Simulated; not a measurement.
H$_{6}$N$_{2}$Si, SMILES `NN[SiH3]`. Charge 0, multiplicity 1.

```xyz
9

N    -1.1425    1.0743   -0.3948
N    -0.2207    0.0710   -0.7448
Si    0.7992   -0.7138    0.3876
H    -1.7544    0.7583    0.3498
H    -0.6521    1.9025   -0.0780
H    -0.3525   -0.2507   -1.6876
H     0.0286   -1.3763    1.4820
H     1.7105    0.2637    1.0479
H     1.5840   -1.7290   -0.3620
```

(1) List the harmonic frequencies (cm⁻¹, unscaled) at PBE0-D4/def2-TZVP. (An estimate is asked.)

(2) Is this a minimum?

(3) Give the ideal-gas thermochemistry at 298.15 K and 1 bar (rigid rotor, harmonic oscillator; point group Cs, symmetry number 1).

(4) And at 400, 500, 600, 800 and 1000 K?

(5) Rotational constants (cm⁻¹)?

Answers

(1) The calculation gave: 82, 147, 247, 453, 667, 720, 832, 909, 915, 952, 995, 1209, 1322, 1415, 1689, 2178, 2200, 2230, 3484, 3567, 3646.

(2) Yes, all 21 modes are real.

(3) Zero-point energy 178.6 kJ/mol; H(298) − E = 195.6 kJ/mol; entropy 302.3 J/(mol·K), of which translation 160.4, rotation 98.2, vibration 43.8; G(298) − E = 105.4 kJ/mol. Modes under 100 cm⁻¹ are hindered rotations or soft bends, so the harmonic entropy is rough.

(4) 
```tsv
T (K)	H − E (kJ/mol)	S (J/mol/K)	G − E (kJ/mol)
400	204.8	328.7	73.3
500	215.4	352.3	39.2
600	227.3	374.0	2.9
800	254.2	412.5	-75.9
1000	284.2	446.0	-161.8
```

(5) 1.035, 0.1801, 0.1663.

Wall-clock times of runs on this molecule (9 atoms): PBE0-D4/def2-TZVP relaxation, 16 s; PBE0-D4/def2-TZVP vibrational analysis, 46 s. They ran on 2 threads (processor not recorded). The program was a development build.
